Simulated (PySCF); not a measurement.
Isomers of [C3H4NS]- (charge -1). Method used: PBE0-D3(BJ)/def2-SVP geometry optimisation, gas phase (PySCF). One conformer each; no zero-point energy, no entropy. No frequencies were run at this level. Point groups hold within 0.08 Å.

Question: Rank from lowest to highest electronic energy at this level (kcal/mol).
A. `[CH2:1]=[N:2]/[CH:3]=[CH:4]\[S-:5]` (charge -1) with C1–N2–C3–C4 180°
B. `[N:1]#[C:2][CH2:3][CH2:4][S-:5]` (charge -1) with C2–C3–C4–S5 180°
C. `[CH2:1]=[N:2][C:3](=[CH2:4])[S-:5]` (charge -1) with C1–N2–C3–C4 180°
D. `[C@H](C#N)(C)[S-]`

Answer: D (0.0), B (3.1), A (16.3), C (16.6).

Neighbours under 5.0 kcal/mol apart (C[C@@H]([S-])C#N and N#CCC[S-]; C=N/C=C\[S-] and C=NC(=C)[S-]) can change places with a better method, another conformer or zero-point energy.

```json
{"SMILES": "C[C@@H]([S-])C#N", "E (Eh)": "-569.09457", "E rel (kcal/mol)": "0.0", "dipole about centre of mass (D)": "3.72", "point group": "C1", "A, B, C (MHz)": "5975, 3079, 2161"}
{"SMILES": "N#CCC[S-]", "E (Eh)": "-569.08961", "E rel (kcal/mol)": "3.1", "dipole about centre of mass (D)": "3.40", "point group": "Cs", "A, B, C (MHz)": "27888, 1513, 1461"}
{"SMILES": "C=N/C=C\\[S-]", "E (Eh)": "-569.06864", "E rel (kcal/mol)": "16.3", "dipole about centre of mass (D)": "2.99", "point group": "Cs", "A, B, C (MHz)": "15805, 1907, 1702"}
{"SMILES": "C=NC(=C)[S-]", "E (Eh)": "-569.06815", "E rel (kcal/mol)": "16.6", "dipole about centre of mass (D)": "2.34", "point group": "Cs", "A, B, C (MHz)": "5573, 4094, 2360"}
```

Question: How do the relative energies change in single points at PBE0/pcSseg-1 (no added dispersion term) on the same geometries?

Answer: 
```
          SMILES  PBE0-D3(BJ)/def2-SVP (kcal/mol)  PBE0/pcSseg-1 (kcal/mol)  shift
C[C@@H]([S-])C#N                              0.0                       0.0    0.0
       N#CCC[S-]                              3.1                       2.2   -0.9
    C=N/C=C\[S-]                             16.3                      20.0   +3.7
    C=NC(=C)[S-]                             16.6                      20.0   +3.4
```

Each column counts from its own lowest isomer. The order is unchanged; the largest shift is 3.7 kcal/mol.

Wall-clock times with 9 atoms in the input: PBE0/pcSseg-1 NMR shielding (4 runs), 5.8 to 14 s each; PBE0-D3(BJ)/def2-SVP geometry optimisation (4 runs), 12 to 22 s each. They ran on one thread (processor not recorded). The times give a sense of scale, and aren't a controlled comparison.
